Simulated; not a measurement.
Geometry (Å), basis STO-3G:
```xyz
3

O      1.06983    -0.18779     0.05497
N     -0.00660     0.46114     0.01022
O     -1.06405    -0.21571    -0.06391
```

Output of a run of the program:

```
Functional definition: PBE0
integrals: 0.00 GiB planned
217 factors; integrals over basis functions are off by at most 2.2e-5 eV
mean field: 0.05 GiB planned
mean field evaluation 1: about -5493.8021 eV, gradient 2.7e1 eV
mean field evaluation 2: about -5492.6935 eV, gradient 3.4e1 eV
mean field evaluation 4: about -5495.7410 eV, gradient 1.8e-2 eV
mean field evaluation 8: about -5495.7559 eV, gradient 1.6e-4 eV
mean field -5495.75591998 eV, -201.9653049021 hartree, gradient 1.6e-5 eV, S^2 0.000000; 0 other end points of the search recorded, 0 dependent functions left out
reference -5495.75592364 eV, -201.9653050364 hartree; 12, 12 occupied and 3, 3 virtual orbitals, 217 factors
Total energy: -5495.75592364 eV, -201.9653050364 hartree
```

### Question
Write an input that produces this run.

### Answer
This is not unique; one that fits is 
Input:
```yaml
crystal:
  periodic: [false, false, false]
  atoms:
    - {symbol: O, position_ang: [1.06982681, -0.18778777, 0.05497058]}
    - {symbol: N, position_ang: [-0.00660330, 0.46114076, 0.01021508]}
    - {symbol: O, position_ang: [-1.06404892, -0.21571040, -0.06390877]}
basis:
  gaussian:
    orbitals: STO-3G
hamiltonian:
  xc: {name: PBE0}
total_charge: -1
```
